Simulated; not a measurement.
One start relaxed at several levels (unnamed code in def2-TZVP; correlated levels with the program's default frozen cores; PBE unrestricted, r2SCAN unrestricted, B3LYP (VWN5) unrestricted, PBE0 unrestricted, CCSD(T) unrestricted): [C2H3]+, multiplicity 1.

```xyz
5

C      0.7762    -0.0828     0.0142
C     -0.4167     0.0607     0.0010
H      1.8540    -0.3171     0.0717
H     -0.9886     1.0221     0.0074
H     -1.2249    -0.6828    -0.0944
```
Charge +1, spin multiplicity 1.

CCSD(T) started from a stationary point reached with PBE0/def2-TZVP. Bonds are judged by distance (1.2 times the sum of covalent radii, 1.32 for bridging hydrogen, 1.5 where pieces are held stiffly; atoms across a flat four-ring of two O, N, S or halogen bridges, and doubly bridged s-block atoms, are not joined).

```csv
level,first stationary point,lowering from it (kcal/mol),final structure,point group,C–C bonds (Å),C–H bonds (Å),lowest mode (cm⁻¹),"rough cost (core-s, shared machine)"
PBE,minimum,0.0,same bonds,C2v,1.257,1.090 to 1.112,220,30
r2SCAN,minimum,0.0,same bonds,C2v,1.251,1.082 to 1.103,235,40
B3LYP (VWN5),minimum,0.0,same bonds,C2v,1.252,1.082 to 1.102,293,20
PBE0,minimum,0.0,same bonds,C2v,1.251,1.083 to 1.102,228,20
CCSD(T),minimum,0.0,same bonds,C2v,?,?,?,500 (from a pre-relaxed start)
```

Estimate the withheld CCSD(T) entries.


- CCSD(T), C–C bonds (Å): 1.264
- CCSD(T), C–H bonds (Å): 1.084 to 1.103
- CCSD(T), lowest mode (cm⁻¹): 218

No other multiplicity that converged ends lower.
PBE, r2SCAN, B3LYP (VWN5), PBE0: At the end point <S²> = 0.00.
CCSD(T): At the end point <S²> of the reference = 0.00.
CCSD(T): The T1 diagnostic is 0.026, a warning sign for a single-reference method.
